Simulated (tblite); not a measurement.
C4H8N (doublet state).
Geometry (GFN2-xTB, Å), atoms numbered from 1 in this order:
```
atom  x, y, z in Å
C1    -1.295    0.494    0.868
C2    -0.649   -0.632    0.071
C3     0.868   -0.646    0.236
C4     1.497    0.620   -0.321
N5     2.299    1.350    0.232
H6    -2.374    0.486    0.732
H7    -1.081    0.382    1.928
H8    -0.912    1.460    0.547
H9    -0.904   -0.527   -0.987
H10   -1.043   -1.592    0.414
H11    1.141   -0.736    1.288
H12    1.301   -1.485   -0.315
H13    1.147    0.825   -1.345
```

Calculated harmonic vibrations of the isolated species, GFN2-xTB (tblite), most abundant isotopes, no scaling. The method is semi-empirical: single wavenumbers can be off by several per cent or more. One conformer, not necessarily the lowest. Open shells enter through the occupations alone, without spin polarisation, and single modes of such species can be off by tens of per cent.

Harmonic wavenumbers (cm⁻¹): 71.3, 119.9, 209.0, 298.5, 385.8, 433.4, 750.3, 812.1, 894.7, 912.4, 959.0, 1046.7, 1076.2, 1115.2, 1178.7, 1193.0, 1245.7, 1293.5, 1340.2, 1419.1, 1447.6, 1485.9, 1499.0, 1503.5, 1832.0, 2760.4, 2960.0, 2961.4, 2975.7, 3004.3, 3034.6, 3039.3, 3043.1.

A = 10104, B = 3177, C = 2710 MHz; mass 70.066 u (most abundant isotopes); point group C1, symmetry number 1; spin multiplicity 2.

Question: What is the zero-point energy?

Answer: ½Σν̃ = 24151 cm⁻¹ = 288.91 kJ/mol.

Question: What is S at 298.15 K and 1 bar for an ideal gas of classical rigid rotors and harmonic oscillators?

Answer: Translation 161.85, rotation 107.60, vibration 57.92, spin (R ln 2) 5.76: S = 333.1 J/(mol K).

Question: And Cp and H(298.15 K) − H(0)?

Answer: Cp = 97.31 J/(mol K), of which vibrations give 64.05 (their classical limit is 33 R = 274.4); H(298.15 K) − H(0) = 19.26 kJ/mol without the zero-point energy, 9.34 from vibrations.

Question: How do the functions run with temperature in this model?

Answer: 
```json
{"T (K)": "50", "S (J/(mol K))": "220.9", "Cp (J/(mol K))": "43.4", "H − H(0) (kJ/mol)": "1.84", "G − H(0) (kJ/mol)": "-9.20", "ln q(vib)": "0.17"}
{"T (K)": "100", "S (J/(mol K))": "254.7", "Cp (J/(mol K))": "55.3", "H − H(0) (kJ/mol)": "4.32", "G − H(0) (kJ/mol)": "-21.15", "ln q(vib)": "0.71"}
{"T (K)": "373.15", "S (J/(mol K))": "357.0", "Cp (J/(mol K))": "116.4", "H − H(0) (kJ/mol)": "27.27", "G − H(0) (kJ/mol)": "-105.95", "ln q(vib)": "4.15"}
{"T (K)": "500", "S (J/(mol K))": "395.4", "Cp (J/(mol K))": "146.6", "H − H(0) (kJ/mol)": "44.00", "G − H(0) (kJ/mol)": "-153.70", "ln q(vib)": "5.80"}
{"T (K)": "750", "S (J/(mol K))": "464.0", "Cp (J/(mol K))": "191.9", "H − H(0) (kJ/mol)": "86.69", "G − H(0) (kJ/mol)": "-261.32", "ln q(vib)": "9.12"}
{"T (K)": "1000", "S (J/(mol K))": "523.7", "Cp (J/(mol K))": "222.7", "H − H(0) (kJ/mol)": "138.74", "G − H(0) (kJ/mol)": "-384.96", "ln q(vib)": "12.36"}
```

q(vib) and H(0) count from the zero-point level.

Question: Blend soft modes into free rotors: weight 1/[1 + (100 cm⁻¹/ν̃)⁴] for the oscillator and the rest for a rotor with moment μB/(μ + B), μ = h/(8π²ν), B = 10⁻⁴⁴ kg m². What vibrational entropy results?

Answer: 54.31 J/(mol K) in place of 57.92, which changes −T·S at 298.15 K by +1.08 kJ/mol.

Question: What must be added to the electronic energy to get the Gibbs energy at 298.15 K and 1 bar?

Answer: ZPE + [H(298.15 K) − H(0)] − T·S = 288.91 + 19.26 − 99.32 = 208.85 kJ/mol.

Question: Which modes carry the vibrational entropy at 298.15 K?

Answer: 71.3 cm⁻¹: 17.23; 119.9 cm⁻¹: 12.98; 209.0 cm⁻¹: 8.59; 298.5 cm⁻¹: 5.96; 385.8 cm⁻¹: 4.25; 433.4 cm⁻¹: 3.55 J/(mol K); the other 27 give 5.37 together.

Hindered rotation and anharmonicity are outside this model. Other conformers, if any are populated, would add a mixing term that is left out. The structure is chiral; the term R ln 2 for an equal mix with its mirror image is left out.

Timing: the GFN2-xTB harmonic vibrations run behind this (13 atoms in its input) needed 0.34 s on one thread of Arm Neoverse N1. The host was shared, so the time is rough.
